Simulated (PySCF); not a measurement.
# Nuclear quadrupole coupling in `C/C=C(/C)[O-]`

C4H7O (charge -1).
Cartesian coordinates in Å at the PBE0-D3(BJ)/def2-SVP level; atoms count from 1:
```xyz
12
C4H7O angstrom
C      1.7035    0.0689    0.5712
C      0.2912   -0.4091    0.4937
C     -0.7451    0.4927    0.2859
C     -2.1645   -0.0926    0.2230
O     -0.6619    1.7447    0.1413
H      1.6750    1.1643    0.4359
H      2.2133   -0.1334    1.5411
H      2.3815   -0.3455   -0.2098
H      0.0716   -1.4780    0.6033
H     -2.7895    0.3845    1.0000
H     -2.2099   -1.1880    0.3493
H     -2.6263    0.1768   -0.7446
```

Field gradients from the PBE0/pcSseg-1 density (PySCF, non-relativistic), principal values in atomic units, ordered |Vxx| ≤ |Vyy| ≤ |Vzz|:

```csv
atom,Vxx,Vyy,Vzz
O5,0.0986,1.1913,-1.2899
```

Question: Find the asymmetry η = (Vxx − Vyy)/Vzz and the couplings χ = eQV/h (234.96 MHz × Q in barn × V in au), with Q(17O) = −0.0256 b.

Answer: 
```csv
atom,environment,nucleus,η,χzz (MHz),χxx (MHz),χyy (MHz)
O5,enolate oxygen,17O,0.85,7.76,-0.59,-7.17
```

Question: What is Vzz at O5 in SI units (1 au = 9.71736 × 10²¹ V/m²)?

Answer: -1.2899 au = -12.534 × 10²¹ V/m².

Question: And the gradient at the other heavy atoms, for which no coupling is worked out here?

Answer: 
```csv
atom,environment,Vzz (au),η
C1,allylic carbon,0.086,0.96
C2,carbon bonded to 2 C and H,-0.217,0.74
C3,vinylic carbon bearing oxygen,0.317,0.81
C4,allylic carbon,-0.063,0.06
```

Were the hydrogens deuterons (Q(2H) = 0.00286 b), χzz would run from 190 kHz (H7 and H8) to 216 kHz (H9).

Isolated species at its PBE0-D3(BJ)/def2-SVP geometry, gas phase. The pcSseg-1 basis has no diffuse functions, a weakness for an anion. The HOMO energy is positive at this level (+0.67 eV), so the outermost electrons may be held by the finite basis alone. The small basis limits the accuracy of the gradients.

Run time: the PBE0/pcSseg-1 NMR shielding run behind this (12 atoms in its input) took 8.6 s (wall time) on one thread (processor not recorded).
